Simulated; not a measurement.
**What a trial cell of SrCd₃ relaxes into**

Method: DFT PBE, scalar-relativistic, plane waves, PAW.

SrCd₃ was placed on the Cu3Au (L1_2) structure type (Pm-3m, No. 221), with Sr in place of Au, Cd in place of Cu, at a guessed volume.

Input of the last, converged step (default PAW datasets):

```yaml
crystal:
  lattice:
    - [4.8570536248, 0.0, 0.0]
    - [0.0, 4.8570536248, 0.0]
    - [0.0, 0.0, 4.8570536248]
  atoms:
    - { symbol: Sr, position: [0.0, 0.0, 0.0] }
    - { symbol: Cd, position: [0.0, 0.5, 0.5] }
    - { symbol: Cd, position: [0.5, 0.0, 0.5] }
    - { symbol: Cd, position: [0.5, 0.5, 0.0] }
basis:
  ecutwfc: 420
kpoints:
  mp_grid: { grid: [10, 10, 10] }
hamiltonian:
  xc: pbe
scf:
  occupations: { method: gaussian, width: 0.1 }
output:
  forces: true
  stress: true
  eigenvalues: true
  write_density: true
  write_potential: true
  elf: true
  volumetric_format: npy
relax:
  adjacent_minimum: "off"
  f_tol: 0.01
  max_steps: 80
  cell: { stress_tol: 0.05 }
```

Launched as:

```bash
dft run input.yaml --threads 1 --pin off --max-ram 2560MiB --backend cpu --events-out ev --progress --plain --runs-dir out
```

Time: 32 s on 1 thread of Arm Neoverse V2, with other jobs on the host, peak memory 0.48 GiB.

End of the output:

```
SCF converged after 6 iterations
Free energy (F): -28308.403027 eV
Harris-Foulkes:  -28308.403027 eV  (|F-HF|=1.46e-11)
Internal energy: -28308.392507 eV  (E = F + TS)
E sigma→0 (E₀):  -28308.397767 eV
Entropy (-TS):   -0.010520 eV (-2.630 meV/atom)
Fermi energy:    10.378910 eV
--- Per-component energies (eV) ---
  E_band       = -1492.968755
  E_kinetic    = 1759.420179
  E_local      = -11222.229699  (includes V_loc(G=0)·N_el)
  E_nonlocal   = 297.040678
  E_hartree    = 5077.956095
  E_xc         = -703.555485
  E_vxc        = -826.847846  (∫ρ·V_xc dr)
  E_paw        = -14940.829737  (= ΣΔE_a)
  E_vpaw       = -1656.264299  (= ΣTr[D̂ρ^β])
  E_aug_tail   = 0.000039  (compensation charges beyond the density's cutoff)
  E_ewald      = -8576.194576
  E_smearing   = -0.010520  (= −TS)
  E_closure    = 0.000000  (closes the sum)
  Σ components = -28308.403027   (vs F -28308.403027, Δ=0.00e0)
--- Forces (eV/Å), atoms counted from 1 ---
  atom   1  Sr     0.00000000     0.00000000     0.00000000
  atom   2  Cd     0.00000000     0.00000000     0.00000000
  atom   3  Cd     0.00000000     0.00000000     0.00000000
  atom   4  Cd     0.00000000     0.00000000     0.00000000
  max |Σ_I F_I| component: 1.22e-28 eV/Å
--- Stress (GPa, compression-positive) ---
        0.048972       0.000000       0.000000
        0.000000       0.048972       0.000000
        0.000000       0.000000       0.048972
  P = ⅓ Tr σ = 0.0490 GPa (0.490 kbar)
--- Relaxed structure (1 steps of the walk, 1 accepted, 1 SCFs on fresh bases) ---
  F+E_penalty+E_count = -28308.40302671 eV   max|allowed force component| = 7.967e-29 eV/Å   (the final SCF, on the basis selected at the relaxed cell)
  cell:  # Å, volume = 114.5826 Å³
    - [4.857054, 0.0, 0.0]
    - [0.0, 4.857054, 0.0]
    - [0.0, 0.0, 4.857054]
  atoms:
    - { symbol: Sr, position: [0.0, 0.0, 0.0] }
    - { symbol: Cd, position: [0.0, 0.5, 0.5] }
    - { symbol: Cd, position: [0.5, 0.0, 0.5] }
    - { symbol: Cd, position: [0.5, 0.5, 0.0] }
```

Total energies depend on the potentials used, so only differences within one code and one set of settings carry meaning.

The result has space group Pm-3m (No. 221). Around Sr lie 12 Cd at 3.43 Å; around Cd lie 4 Sr at 3.43 Å and 8 Cd at 3.43 Å.

Against the elements it lies at -0.20 eV/atom. Energies over the elements count from the elements' standard structures at the same level, with no empirical corrections.

For metals, differences of a few meV/atom aren't resolved.

A structure relaxed within its symmetry needn't be a true minimum.